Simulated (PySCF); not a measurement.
Gas-phase reaction: Si2H5 + C4H8 (1-butene) → 2 CH3SiH + C2H5

Energies from PySCF, thermal terms from the rigid-rotor harmonic-oscillator model, ideal gas at 1 bar. † marks an energy on the PBE0/def2-TZVP geometry and frequencies. CCSD(T) freezes the core. Open shells (unrestricted): Si2H5 (multiplicity 2), C2H5 (multiplicity 2); the rest are closed-shell singlets. Si2H5, CH3SiH: computed as isolated molecules; such fragments, hydroxides, amides, oligomers or adducts are transient or little studied in the gas. CCSD(T) isn't extrapolated to the basis-set limit.

| level | ΔH°(298 K), kJ |
|---|---|
| CCSD(T)/def2-SVP† | 314 |
| M06-2X/def2-TZVP† | 301 |
| PBE0/def2-QZVP† | [?] |
| ωB97M-V/def2-TZVP† | [?] |
| ωB97X-V/def2-TZVP† | 322 |

Task: Complete the blanks.

Result: 
- PBE0/def2-QZVP†, ΔH°(298 K), kJ: 316
- ωB97M-V/def2-TZVP†, ΔH°(298 K), kJ: 291
